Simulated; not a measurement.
`C#CS(=O)(=O)O`. Charge 0, multiplicity 1.

```xyz
8

C    -0.474    1.691   -1.072
C    -0.281    0.768   -0.331
S    -0.012   -0.497    0.779
O    -1.232   -0.769    1.440
O     1.195   -0.214    1.477
O     0.251   -1.715   -0.193
H    -0.649    2.511   -1.730
H     1.201   -1.774   -0.370
```

List the harmonic frequencies (cm⁻¹, unscaled) at PBE0-D4/def2-TZVP. (Estimate.)

The calculation gave: 162, 166, 300, 404, 431, 495, 515, 548, 714, 721, 741, 883, 1143, 1242, 1478, 2207, 3471, 3801.

Is this a minimum?

Yes, all 18 modes are real.

Give the ideal-gas thermochemistry at 298.15 K and 1 bar (rigid rotor, harmonic oscillator; point group C1, symmetry number 1).

Zero-point energy 116.2 kJ/mol; H(298) − E = 134.7 kJ/mol; entropy 325.2 J/(mol·K), of which translation 167.0, rotation 111.5, vibration 46.6; G(298) − E = 37.8 kJ/mol.

And at 400, 500, 600, 800 and 1000 K?


```csv
T (K),H − E (kJ/mol),S (J/mol/K),G − E (kJ/mol)
400,145.5,356.2,3.0
500,157.5,382.8,-33.9
600,170.4,406.4,-73.4
800,198.4,446.6,-158.9
1000,228.3,479.9,-251.6
```

Rotational constants (cm⁻¹)?

0.1691, 0.08685, 0.08599.

Wall-clock times of runs on this molecule (8 atoms): PBE0-D4/def2-TZVP relaxation, 29 s; PBE0-D4/def2-TZVP vibrational analysis, 1.8 min. They ran on 4 threads of Arm Neoverse V1. The hosts were shared, so the times are rough. The program was a development build.
